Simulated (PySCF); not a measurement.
**What binds to acetylene, and how strongly**

Gas-phase complexes of acetylene, each in one structure from a short search with a few starts, optimised by PBE0-D3(BJ)/def2-TZVPD; other ways of binding may lie lower. Energies in kcal/mol, CCSD(T) at its estimated basis limit, counterpoise-corrected (PySCF): interaction is complex less parts frozen as they stand in it. Contacts are written partner···acetylene; electrostatic, Pauli and orbital are terms of the uncorrected MP2 energy, whose rest is dispersion or correlation. The CCSD(T) estimate is Hartree-Fock/aug-cc-pVQZ, plus the MP2 correlation part extrapolated as X⁻³ from aug-cc-pVTZ and aug-cc-pVQZ, plus CCSD(T) less MP2 in aug-cc-pVDZ; noble-gas cores are frozen. It isn't the exact limit.

1 other partner is left out, for which the search missed the form known or expected to bind best.

Frequency runs check only 3 of the 8 structures; an imaginary mode is left, so that the point isn't a minimum, in the complex with water (35i cm⁻¹). 1 further partner within 0.25 kcal/mol of a listed one is not ranked.

**Question.** Order these partners of acetylene by interaction energy, strongest first: chloride, ammonia, hydrogen fluoride, water, hydrogen cyanide, formaldehyde, fluorosilane, acetylene.

**Answer.** chloride (-11.0), hydrogen fluoride (-4.5), ammonia (-3.6), formaldehyde (-3.1), water (-2.8), hydrogen cyanide (-2.4), fluorosilane (-1.9), acetylene (-1.5).
| partner | contact | distance (Å) | interaction | electrostatic | Pauli | orbital |
| --- | --- | --- | --- | --- | --- | --- |
| chloride | Cl···H | 2.21 | -11.0 | -14.4 | 14.8 | -9.2 |
| hydrogen fluoride | H···C | 2.17 | -4.5 | -7.3 | 8.4 | -4.0 |
| ammonia | N···H | 2.22 | -3.6 | -6.9 | 6.5 | -2.1 |
| formaldehyde | O···H | 2.31 | -3.1 | -4.7 | 4.4 | -1.1 |
| water | O···H | 2.18 | -2.8 | -4.6 | 3.5 | -1.1 |
| hydrogen cyanide | H···C | 2.56 | -2.4 | -3.8 | 3.8 | -1.4 |
| fluorosilane | F···H | 2.50 | -1.9 | -2.3 | 2.1 | -0.4 |
| acetylene | C···H | 2.69 | -1.5 | -2.1 | 2.3 | -0.6 |

Time and hardware: 12 timed runs behind this (inputs of 5 to 9 atoms) took 41 s to 5.8 min of wall time each (median 3 min), on one thread of various Arm Neoverse and Intel Xeon processors. The hosts were shared with other jobs.
